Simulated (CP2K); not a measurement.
# C3H4FN (SMILES C=C=C(N)F) at GFN1-xTB, part 2 of 2

CP2K 2026.2. Earlier steps stand in the parts before.

## (3) The distorted shape, same level

File qs.inp:

```
&GLOBAL
    PROJECT_NAME qs
    RUN_TYPE ENERGY_FORCE
    PRINT_LEVEL MEDIUM
&END

&FORCE_EVAL
    METHOD QS
    &DFT
        &QS
            METHOD XTB
            EPS_DEFAULT 1.0E-10
            &XTB
                GFN_TYPE 1
                CHECK_ATOMIC_CHARGES F
            &END
        &END
        &POISSON
            PERIODIC NONE
            POISSON_SOLVER ANALYTIC
        &END
        &SCF
            SCF_GUESS ATOMIC
            EPS_SCF 1.0E-06
            MAX_SCF 40
            &OT
                MINIMIZER DIIS
                PRECONDITIONER FULL_ALL
            &END
            &OUTER_SCF
                EPS_SCF 1.0E-06
                MAX_SCF 5
            &END
        &END
        &PRINT
            &MOMENTS
                PERIODIC F
                REFERENCE COM
                MAX_MOMENT 1
            &END
            &MO_CUBES
                NLUMO 1
                NHOMO -1
                WRITE_CUBE F
            &END
            &HIRSHFELD OFF
            &END
        &END
    &END
    &SUBSYS
        &CELL
            ABC 15 16.2 16
            PERIODIC NONE
        &END
        &COORD
            C      6.857890     9.291400     7.048135
            C      7.289380     8.394760     7.878585
            C      7.738510     7.474310     8.686185
            N      7.100490     6.313280     9.102305
            F      9.000260     7.561640     9.190295
            H      6.362930    10.191160     7.386005
            H      6.970520     9.184890     5.978635
            H      7.390050     6.008840    10.021365
            H      5.999740     6.331056     8.970980
        &END
    &END
    &PRINT
        &FORCES ON
        &END
    &END
&END
```

Run with:

```
OMP_NUM_THREADS=1 cp2k.psmp -i qs.inp -o qs.out
```

What it wrote:

```text
CP2K| version string:                                       CP2K version 2026.2
 CP2K| Input file name                                                    qs.inp

 GLOBAL| Basis set file name                                           BASIS_SET
 GLOBAL| Potential file name                                           POTENTIAL
 GLOBAL| Coordinate file name                                      __STD_INPUT__
 GLOBAL| Method name                                                        CP2K
 GLOBAL| Project name                                                         qs
 GLOBAL| Run type                                                   ENERGY_FORCE
 GLOBAL| FFT library                                                       FFTW3
 GLOBAL| Diagonalization library                                       ScaLAPACK
 GLOBAL| Global print level                                               MEDIUM
 GLOBAL| Total number of message passing processes                             1
 GLOBAL| Number of threads for this process                                    1
 GLOBAL| CPU model name                          Intel(R) Xeon(R) Platinum 8488C

 CELL| Volume [angstrom^3]:                                          3888.000000
 CELL| Vector a [angstrom]:      15.000     0.000     0.000   |a| =    15.000000
 CELL| Vector b [angstrom]:       0.000    16.200     0.000   |b| =    16.200000
 CELL| Vector c [angstrom]:       0.000     0.000    16.000   |c| =    16.000000
 CELL| Angle (b,c), alpha [degree]:                                    90.000000
 CELL| Angle (a,c), beta  [degree]:                                    90.000000
 CELL| Angle (a,b), gamma [degree]:                                    90.000000
 CELL| Numerically orthorhombic:                                             YES
 CELL| Periodicity                                                          NONE

 GENERATE|  Preliminary Number of Bonds generated:                             0
 GENERATE|  Achieved consistency in connectivity generation.

 xTB| Parameter file                                             xTB1_parameters
 xTB| Basis expansion STO-NG                                                   6
 xTB| Basis expansion STO-NG for Hydrogen                                      4
 xTB| Repulsive pair potential accuracy                               0.1000E-09
 xTB| Repulsive enhancement factor                                      0.000000
 xTB| Halogen interaction potential                                            T
 xTB| Halogen interaction potential cutoff radius                         20.000
 xTB| Nonbonded interactions                                                   F
 xTB| vdW potential type:                                              DFTD3(BJ)
 xTB| D3 Dispersion: Parameter                                         dftd3.dat
 xTB| Huckel constants ks kp kd                        1.850     2.250     2.000
 xTB| Huckel constants ksp k2sh                                  2.080     2.850
 xTB| Mataga-Nishimoto exponent                                            2.000
 xTB| Repulsion potential exponent                                         1.500
 xTB| Coordination number scaling kcn(s) kcn(p) kc     0.006    -0.003    -0.005
 xTB| Electronegativity scaling                                           -0.007
 xTB| Halogen potential scaling kxr kx2                          1.300     0.440
 xTB| SCC mixer:                                                       AUTO
 xTB| tblite accuracy:                                                 1.000E+00
 xTB| tblite SCC mixer damping:                                            0.400
 xTB| tblite SCC mixer iterations:                                           250
 xTB| tblite SCC mixer memory:                                               250
 xTB| tblite SCC mixer solver:                                         GVD
 xTB| tblite SCC mixer omega0:                                         1.000E-02
 xTB| tblite SCC mixer min weight:                                     1.000E+00
 xTB| tblite SCC mixer max weight:                                     1.000E+05
 xTB| tblite SCC mixer weight factor:                                  1.000E-02

 vdW POTENTIAL|                                                   Pair Potential
 vdW POTENTIAL|          DFT-D3 (Version 3.1)
 vdW POTENTIAL|          Potential Form: S. Grimme et al, JCP 132: 154104 (2010)
 vdW POTENTIAL|          BJ Damping: S. Grimme et al, JCC 32: 1456 (2011)
 vdW POTENTIAL|          Cutoff Radius [Bohr]:                             15.00
 vdW POTENTIAL|          s6 Scaling Factor:                               1.0000
 vdW POTENTIAL|          a1 Damping Factor:                               0.6300
 vdW POTENTIAL|          s8 Scaling Factor:                               2.4000
 vdW POTENTIAL|          a2 Damping Factor:                               5.0000
 vdW POTENTIAL|          Cutoff for CN calculation:                   0.1000E-05

 ATOMIC KIND INFORMATION

  1. Atomic kind: C                                     Number of atoms:       3

     Orbital Basis Set                                             Carbon_STO-6G

       Number of orbital shell sets:                                           2
       Number of orbital shells:                                               2
       Number of primitive Cartesian functions:                               12
       Number of Cartesian basis functions:                                    4
       Number of spherical basis functions:                                    4
       Norm type:                                                              2

[... 112 lines left out ...]
 Number of orbital functions:                                                 28
 Number of independent orbital functions:                                     28

 SCF WAVEFUNCTION OPTIMIZATION

  ----------------------------------- OT ---------------------------------------
  Minimizer      : DIIS                : direct inversion
                                         in the iterative subspace
                                         using   7 DIIS vectors
                                         safer DIIS on
  Preconditioner : FULL_ALL            : diagonalization, state selective
  Precond_solver : DEFAULT
  stepsize       :    0.15000000                  energy_gap     :    0.08000000
  eps_taylor     :   0.10000E-15                  max_taylor     :             4
  ----------------------------------- OT ---------------------------------------

  Step     Update method      Time    Convergence         Total energy    Change
  ------------------------------------------------------------------------------
     1 OT DIIS     0.15E+00    0.0     0.07085545       -16.6884229106 -1.67E+01
     2 OT DIIS     0.15E+00    0.0     0.05912058       -16.6996526836 -1.12E-02
     3 OT DIIS     0.15E+00    0.0     0.01086339       -16.7636293905 -6.40E-02
[... 6 lines of this table left out ...]
    10 OT DIIS     0.15E+00    0.0     0.00000081       -16.7655616205 -5.28E-09

  *** SCF run converged in    10 steps ***

  Core Hamiltonian energy:                                    -16.99692987126958
  Repulsive potential energy:                                   0.20043846335621
  Electronic energy:                                            0.03296221004211
  DFTB3 3rd order energy:                                       0.00028591865946
  Dispersion energy:                                           -0.00231834128295
  Correction for halogen bonding:                               0.00000000000000

  Total energy:                                               -16.76556162049475

  outer SCF iter =    1 RMS gradient =   0.81E-06 energy =        -16.7655616205
  outer SCF loop converged in   1 iterations or   10 steps

 MULLIKEN POPULATION ANALYSIS

  # Atom   Element   Kind        Atomic population                    Net charge
       1     C          1                 4.036406                     -0.036406
       2     C          1                 4.119253                     -0.119253
       3     C          1                 3.650213                      0.349787
[... 5 lines of this table left out ...]
       9     H          4                 0.795101                      0.204899
 # Total charge                          28.000000                      0.000000

 TB_DIPOLE| Dipole type                                             non-periodic
 TB_DIPOLE| Ref. Point [Bohr]      14.48915667      14.64448444      15.99101865
 TB_DIPOLE| Moment [a.u.]          -0.92983160      -0.16992937       0.08560806
 TB_DIPOLE| Moment [Debye]         -2.36339597      -0.43191733       0.21759396
 TB_DIPOLE| Derivative [a.u.]       0.00000000       0.00000000       0.00000000

 -------------------------------------------------------------------------------
 ----                             MULTIGRID INFO                            ----
 -------------------------------------------------------------------------------
 total grid count     :          2756              cutoff [a.u.]            1.00

 PW_GRID| Information for grid number                                          2
 PW_GRID| Cutoff [a.u.]                                                      1.0
 PW_GRID| spherical cutoff:                                                   NO
 PW_GRID|   Bounds   1             -7       7                Points:          15
 PW_GRID|   Bounds   2             -7       7                Points:          15
 PW_GRID|   Bounds   3             -7       7                Points:          15
 PW_GRID| Volume element (a.u.^3)   7.774         Volume (a.u.^3)     26237.5249
 PW_GRID| Grid span                                                    FULLSPACE

 POISSON| Solver                                                        ANALYTIC
 POISSON| Periodicity                                                       NONE

  Eigenvalues of the occupied subspace spin            1
 ---------------------------------------------
      -0.84579331     -0.78024379     -0.65680725     -0.63993990
      -0.60525394     -0.58430227     -0.56630170     -0.56316002
      -0.54193028     -0.54007362     -0.51056437     -0.47624251
      -0.45269626     -0.39376001
 Fermi Energy [eV] :  -10.714755

 ENERGY| Total FORCE_EVAL ( QS ) energy [hartree]            -16.765561620525162

 FORCES| Atomic forces [hartree/bohr]
 FORCES|   Atom     x               y               z               |f|
 FORCES|      1 -1.18079149E-03  2.76149258E-03 -1.47112843E-03   3.34429793E-03
 FORCES|      2  3.33948373E-03 -7.40232730E-03  5.89829875E-03   1.00367589E-02
 FORCES|      3  6.69238729E-03  1.26194594E-03  4.00155256E-03   7.89892259E-03
[... 6 lines of this table left out ...]
 FORCES| Sum    -2.28983499E-16 -1.10154941E-16  1.94289029E-16
 FORCES| Total atomic force                                       3.19868380E-16

 MEMORY| Estimated peak process memory [MiB]                                 203

 -------------------------------------------------------------------------------
 ----                             MULTIGRID INFO                            ----
 -------------------------------------------------------------------------------
 total grid count     :          8138              cutoff [a.u.]            1.00

 -------------------------------------------------------------------------------
 -                                                                             -
 -                                T I M I N G                                  -
 -                                                                             -
 -------------------------------------------------------------------------------
 SUBROUTINE                       CALLS  ASD         SELF TIME        TOTAL TIME
                                MAXIMUM       AVERAGE  MAXIMUM  AVERAGE  MAXIMUM
 CP2K                                 1  1.0    0.011    0.011    0.381    0.381
 qs_forces                            1  2.0    0.000    0.000    0.227    0.227
 qs_energies                          1  3.0    0.000    0.000    0.223    0.223
 scf_env_do_scf                       1  4.0    0.000    0.000    0.205    0.205
 scf_env_do_scf_inner_loop           10  5.0    0.001    0.001    0.194    0.194
 qs_scf_new_mos                      10  6.0    0.000    0.000    0.183    0.183
 qs_scf_loop_do_ot                   10  7.0    0.000    0.000    0.182    0.182
 ot_scf_mini                         10  8.0    0.000    0.000    0.177    0.177
 dbcsr_multiply_generic             260 11.1    0.009    0.009    0.175    0.175
 qs_init_subsys                       1  2.0    0.002    0.002    0.141    0.141
 ot_mini                             10  9.0    0.000    0.000    0.137    0.137
 qs_dispersion_pairpot_init           1  3.0    0.128    0.128    0.128    0.128
 qs_ot_get_derivative                10 10.0    0.000    0.000    0.118    0.118
 qs_ot_get_derivative_taylor          9 11.0    0.000    0.000    0.094    0.094
 make_m2s                           520 12.1    0.005    0.005    0.068    0.068
 -------------------------------------------------------------------------------

 -------------------------------------------------------------------------------
```

Wall time 1.5 s (1 thread of Intel Xeon Platinum 8488C (Sapphire Rapids), shared host); peak memory 0.2 GiB.

## (4) Results

This closing draws on all 2 parts.

At GFN1-xTB:

| quantity | value |
| --- | --- |
| first shape: total energy | -16.77203 Eh |
| first shape: dipole moment (from atomic charges alone) | 2.38 D |
| first shape: HOMO energy | -10.73 eV |
| first shape: dispersion energy | -6.09 kJ/mol |
| first shape: largest force on an atom | 0.623 eV/Å |
| distorted shape: total energy | -16.76556 Eh |
| distorted shape: dipole moment (from atomic charges alone) | 2.41 D |
| distorted shape: HOMO energy | -10.71 eV |
| distorted shape: dispersion energy | -6.09 kJ/mol |
| distorted shape: largest force on an atom | 3.135 eV/Å |
| energy change with the N4–H9 bond stretched from 1.008 to 1.109 Å | 0.176 eV |

What this shows: With the N4–H9 bond stretched from 1.008 to 1.109 Å the energy rises by 0.18 eV (17.0 kJ/mol). The first shape isn't relaxed at this level, so the change isn't measured from a minimum. The largest force (first shape) is 0.62 eV/Å: the shape isn't a stationary point for this species at this level. The dipole (first shape) comes from point charges on the atoms alone, without atomic dipoles, so it is partial. The dipole (distorted shape) comes from point charges on the atoms alone, without atomic dipoles, so it is partial.
